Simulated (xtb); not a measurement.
Input file for xtb: GFN2-xTB on C2H4O (SMILES CC=O), a point of a bond scan (R = 4.801 Å).

```
$ xtb mol.xyz --gfn 2 --sp --chrg 0 --uhf 0
7

C     -1.15037850     0.20769408    -0.11331610
C      3.55056672     0.42423840     0.83835126
O      4.34280280    -0.44457875     0.58349386
H     -1.43028671     1.04635576    -0.75764252
H     -1.71561712     0.32455329     0.81604271
H     -1.40678075    -0.73523191    -0.59229731
H      3.88763046     1.36247133     1.32980492
```

Q: Predict the final total energy.

A: -10.1481 hartree.
